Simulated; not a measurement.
Anatase TiO2 (metastable phase) was calculated with PBEsol (plane waves, PAW).

Settings: plane-wave cutoff 520 eV, 10×10×10 k mesh, no spin polarisation, scalar-relativistic PAW data made under PBE.

Computed at the level's own relaxed cell.

Hill averages of the elastic tensor: K = 191.4 GPa, G = 57.8 GPa. Volume 11.313 Å³/atom, mean atomic mass 26.622 u.

Q: Work out the density, the sound velocities of a polycrystal and the elastic Debye temperature at this level.

A: ρ = 1.66054 × 26.622/11.313 = 3.908 g/cm³. v_l = √[(K + 4G/3)/ρ] = 8.288 km/s and v_t = √(G/ρ) = 3.846 km/s. The mean follows from 3/v_m³ = 1/v_l³ + 2/v_t³: v_m = 4.332 km/s. Θ_D = (ħ/k_B) v_m (6π²/V)^(1/3) = 76.38 K Å s/km × 4.332 × 1.7363 Å⁻¹ = 575 K, counting all atoms of the cell.
